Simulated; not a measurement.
Geometry (Å), basis def2-TZVP:
```xyz
5

F      1.12424    -0.60524    -0.34522
C      0.01126    -0.00825    -0.03531
F     -1.04961    -0.71166    -0.29959
F     -0.05778     1.21949    -0.45790
H      0.03294     0.08017     1.16813
```

Output of a run of the program:

```
WARN dft: RAYON_NUM_THREADS=1 ignored (pool sized by the plan → 1); use --threads N
Functional definition: B3LYP
integrals: 0.03 GiB planned
692 factors; their error is unknown
mean field: 0.49 GiB planned
mean field evaluation 1: about -9188.1521 eV, gradient 5.0e1 eV
mean field evaluation 2: about -9180.7880 eV, gradient 7.2e1 eV
mean field evaluation 4: about -9194.4023 eV, gradient 1.3e0 eV
mean field evaluation 8: about -9194.4090 eV, gradient 1.3e-1 eV
mean field evaluation 16: about -9194.4344 eV, gradient 2.1e-4 eV
mean field -9194.43436244 eV, -337.8892306083 hartree, gradient 2.0e-5 eV, S^2 0.754223; 0 other end points of the search recorded, 0 dependent functions left out
the calculation of the forces begins
reference -9194.43451204 eV, -337.8892361058 hartree; 17, 16 occupied and 113, 114 virtual orbitals, 692 factors
relax step   1: F+E_penalty+E_count = -9194.50736984 eV  Δ(F+E_penalty+E_count) = +0.000e0 eV  max|allowed force component| = 2.757e0 eV/Å  Δτ_max = 0.0000 Å  (33 SCF iters, accepted)
these checks for a lower state are left out or cut short: starts, cluster_reference, orbital_swaps, neighbouring_geometries, increment
integrals: 0.03 GiB planned
692 factors; their error is unknown
mean field: 0.49 GiB planned
mean field -9194.52666863 eV, -337.8926227982 hartree, gradient 2.6e-5 eV, S^2 0.753925; 0 other end points of the search recorded, 0 dependent functions left out
the calculation of the forces begins
reference -9194.52681926 eV, -337.8926283337 hartree; 17, 16 occupied and 113, 114 virtual orbitals, 692 factors
relax step   2: F+E_penalty+E_count = -9194.59970495 eV  Δ(F+E_penalty+E_count) = -9.234e-2 eV  max|allowed force component| = 1.260e0 eV/Å  Δτ_max = 0.0426 Å  (34 SCF iters, accepted)
these checks for a lower state are left out or cut short: starts, cluster_reference, orbital_swaps, neighbouring_geometries, increment
integrals: 0.03 GiB planned
692 factors; their error is unknown
mean field: 0.49 GiB planned
mean field evaluation 32: about -9194.5645 eV, gradient 1.5e-5 eV
mean field -9194.56453257 eV, -337.8940142723 hartree, gradient 1.5e-5 eV, S^2 0.753675; 0 other end points of the search recorded, 0 dependent functions left out
the calculation of the forces begins
reference -9194.56468573 eV, -337.8940199007 hartree; 17, 16 occupied and 113, 114 virtual orbitals, 692 factors
relax step   3: F+E_penalty+E_count = -9194.63798938 eV  Δ(F+E_penalty+E_count) = -3.828e-2 eV  max|allowed force component| = 2.524e-1 eV/Å  Δτ_max = 0.0321 Å  (34 SCF iters, accepted)
these checks for a lower state are left out or cut short: starts, cluster_reference, orbital_swaps, neighbouring_geometries, increment
integrals: 0.03 GiB planned
692 factors; their error is unknown
mean field: 0.49 GiB planned
mean field -9194.57135213 eV, -337.8942648864 hartree, gradient 1.2e-5 eV, S^2 0.753551; 0 other end points of the search recorded, 0 dependent functions left out
the calculation of the forces begins
reference -9194.57150665 eV, -337.8942705649 hartree; 17, 16 occupied and 113, 114 virtual orbitals, 692 factors
relax step   4: F+E_penalty+E_count = -9194.64545825 eV  Δ(F+E_penalty+E_count) = -7.469e-3 eV  max|allowed force component| = 1.192e-1 eV/Å  Δτ_max = 0.0276 Å  (34 SCF iters, accepted)
these checks for a lower state are left out or cut short: starts, cluster_reference, orbital_swaps, neighbouring_geometries, increment
integrals: 0.03 GiB planned
692 factors; their error is unknown
mean field: 0.49 GiB planned
mean field -9194.57164752 eV, -337.8942757419 hartree, gradient 1.0e-5 eV, S^2 0.753498; 0 other end points of the search recorded, 0 dependent functions left out
the calculation of the forces begins
reference -9194.57180268 eV, -337.8942814438 hartree; 17, 16 occupied and 113, 114 virtual orbitals, 692 factors
relax step   5: F+E_penalty+E_count = -9194.64619025 eV  Δ(F+E_penalty+E_count) = -7.320e-4 eV  max|allowed force component| = 2.406e-2 eV/Å  Δτ_max = 0.0094 Å  (35 SCF iters, accepted)
these checks for a lower state are left out or cut short: starts, cluster_reference, orbital_swaps, neighbouring_geometries, increment
integrals: 0.03 GiB planned
692 factors; their error is unknown
mean field: 0.49 GiB planned
mean field -9194.57151780 eV, -337.8942709747 hartree, gradient 1.0e-5 eV, S^2 0.753478; 0 other end points of the search recorded, 0 dependent functions left out
the calculation of the forces begins
reference -9194.57167315 eV, -337.8942766838 hartree; 17, 16 occupied and 113, 114 virtual orbitals, 692 factors
relax step   6: F+E_penalty+E_count = -9194.64623246 eV  Δ(F+E_penalty+E_count) = -4.221e-5 eV  max|allowed force component| = 5.258e-4 eV/Å  Δτ_max = 0.0032 Å  (36 SCF iters, accepted)
integrals: 0.03 GiB planned
692 factors; their error is unknown
mean field: 0.49 GiB planned
mean field evaluation 64: about -9194.5715 eV, gradient 6.0e-2 eV
mean field -9194.57151780 eV, -337.8942709747 hartree, gradient 4.7e-5 eV, S^2 0.753478; 1 other end points of the search recorded, 0 dependent functions left out
the calculation of the forces begins
reference -9194.57167315 eV, -337.8942766838 hartree; 17, 16 occupied and 113, 114 virtual orbitals, 692 factors
Total energy: -9194.64638781 eV, -337.8970223969 hartree
Atom 0 at     1.127147    -0.605593    -0.332373 Å, force    -0.000110     0.000099     0.000064 eV/Å
Atom 1 at     0.009892    -0.014727    -0.125554 Å, force    -0.000064    -0.000004    -0.000526 eV/Å
Atom 2 at    -1.051968    -0.712425    -0.286244 Å, force     0.000143     0.000082     0.000122 eV/Å
Atom 3 at    -0.057590     1.223541    -0.445387 Å, force     0.000061    -0.000193     0.000121 eV/Å
Atom 4 at     0.033569     0.083707     1.219674 Å, force    -0.000030     0.000015     0.000220 eV/Å
Dipole moment:     0.008812     0.036634     0.500653 e Å
```

Question: Write an input that produces this run.

Answer: This is not unique; one that fits is 
Input:
```yaml
crystal:
  periodic: [false, false, false]
  atoms:
    - {symbol: F, position_ang: [1.12424352, -0.60524400, -0.34521533]}
    - {symbol: C, position_ang: [0.01126196, -0.00825003, -0.03531306]}
    - {symbol: F, position_ang: [-1.04961102, -0.71166486, -0.29959198]}
    - {symbol: F, position_ang: [-0.05778165, 1.21949235, -0.45789827]}
    - {symbol: H, position_ang: [0.03293766, 0.08016918, 1.16813347]}
basis:
  gaussian:
    orbitals: def2-TZVP
hamiltonian:
  xc: b3lyp
  dispersion: d3bj
total_charge: 1
magnetization: {spin_polarized: true, initial_magnetization: 1}
relax: {f_tol: 0.002, max_steps: 150}
```
